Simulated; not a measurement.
Cs₂SnI₆ (Fm-3m, No. 225) was calculated with r²SCAN+rVV10 (PAW).

Run with plane-wave cutoff 560 eV, 6×6×6 k mesh, Fermi–Dirac smearing 0.01 eV, scalar-relativistic PAW data made under PBE.

Cell (relaxed at this level):

```xyz
9
Lattice="0.0000 5.8060 5.8060 5.8060 0.0000 5.8060 5.8060 5.8060 0.0000" Properties=species:S:1:pos:R:3 pbc="T T T"
Cs     2.9030     2.9030     2.9030
Cs     8.7090     8.7090     8.7090
Sn     0.0000     0.0000     0.0000
I      8.7388     5.8060     5.8060
I      2.8733     5.8060     5.8060
I      5.8060     8.7388     5.8060
I      5.8060     2.8733     5.8060
I      5.8060     5.8060     8.7388
I      5.8060     5.8060     2.8733
```

Predict the band gap.


- band gap: 0.26 eV (on the SCF k mesh)

Spin–orbit coupling is not included; it can close the smallest gap of 0.26 eV.

Computed values are for the static lattice.

It cost around 11 core-minutes (rough) of CPU time.
